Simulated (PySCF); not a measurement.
Consider cyclopentadiene, `C1=CCC=C1` (C5H6). Optimised structure (Å), atoms numbered from 1:
```
C    -1.0520    0.7477   -0.2071
C     0.2350    1.1586   -0.1593
C     1.1148   -0.0242    0.0941
C     0.1530   -1.1663    0.1840
C    -1.1030   -0.6990    0.0065
H    -1.9239    1.3824   -0.3773
H     0.5979    2.1801   -0.2823
H     1.7064    0.0920    1.0218
H     1.8552   -0.1698   -0.7149
H     0.4434   -2.2023    0.3651
H    -2.0184   -1.2940    0.0180
```

Level of theory: PBE0-D3(BJ)/ma-def2-TZVP single points in PySCF, grid level 2; every species was optimised with PBE0-D3(BJ)/ma-def2-SVP. The prefix ma- adds one diffuse s and one diffuse p function on all atoms but H. Thermal corrections: GFN2-xTB frequencies, unscaled, ideal gas at 298.15 K and 1 bar, quasi-RRHO entropy. These were taken at the GFN2-xTB minima.

Task: What are the vertical and the adiabatic ionisation energy for forming the radical cation?

Result: 8.38 eV vertical and 8.14 eV adiabatic, the latter with zero-point energy.

Task: Where does the unpaired spin of the relaxed radical cation sit?

Result: C4 (alkene carbon) 0.48, C2 (alkene carbon) 0.48 (intrinsic atomic orbital populations).

Task: What oxidation potential follows in dichloromethane (IEF-PCM), given that Fc+/Fc comes at 4.56 V absolute with this functional and basis?

Result: In the gas phase ΔG of oxidation is 8.113 eV, and solvation is -9.1 kJ/mol for the parent and -216.8 kJ/mol for the product, so the absolute potential is 5.96 V, or 1.40 V against Fc+/Fc. Fc+/Fc in dichloromethane, 4.56 V, is PBE0-D3(BJ)/ma-def2-TZVP on PBE0-D3(BJ)/def2-SVP structures with GFN2-xTB thermal terms. Benchmark calculations put it near 5.0 V in acetonitrile and DMSO, so it is about 0.4 V low, and the value against it can read up to that much too high. The solvent is electrostatics only, on gas-phase structures; the absolute scale refers to an electron at rest in vacuum.

Task: How far is −ε(HOMO) from the vertical value by ΔSCF?

Result: −ε(HOMO) = 6.33 eV, which is 2.05 eV below the ΔSCF value.

The PySCF run behind this (11 atoms in its input) needed 1.8 min of wall time on one thread of Arm Neoverse V2, with a peak memory of 0.66 GiB. The host was shared with other jobs.
